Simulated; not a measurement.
Input for the program: R-BLYP/def2-TZVPPD on CH2F2 (SMILES FCF) with ghost functions. Files ending in .json are basis or fitting sets from the Basis Set Exchange.

Input:
```yaml
crystal:
  periodic: [false, false, false]
  atoms:
    - {symbol: F, position_ang: [0.45482905, -1.32388015, 3.22630784]}
    - {symbol: C, position_ang: [-0.28617030, -0.29035298, 3.71541005]}
    - {symbol: F, position_ang: [0.34820386, 0.87625533, 3.41045677]}
    - {symbol: H, position_ang: [-0.34194926, -0.38395985, 4.80114711]}
    - {symbol: H, position_ang: [-1.26047995, -0.29658130, 3.22579492]}
basis:
  gaussian:
    orbitals: def2-TZVPPD.json
    ghost_atoms:
      - {symbol: N, position_ang: [0.35842510, 0.06215926, -0.26468266]}
      - {symbol: N, position_ang: [-0.49305022, -0.03038760, 0.41040955]}
hamiltonian:
  xc: {name: BLYP}
scf: {lower_state_search: off}
```

The head of its log:

```
WARN dft: RAYON_NUM_THREADS=1 ignored (pool sized by the plan → 1); use --threads N
Functional definition: BLYP
these checks for a lower state are left out or cut short: stability, starts, cluster_reference, orbital_swaps, neighbouring_geometries, increment
integrals: 0.12 GiB planned
1040 factors; their error is unknown
mean field: 0.92 GiB planned
mean field evaluation 1: about -6502.9006 eV, gradient 3.7e1 eV
mean field evaluation 2: about -6500.5859 eV, gradient 5.5e1 eV
```

**Question.** Predict the final total energy.

**Answer.** -239.0640 hartree.
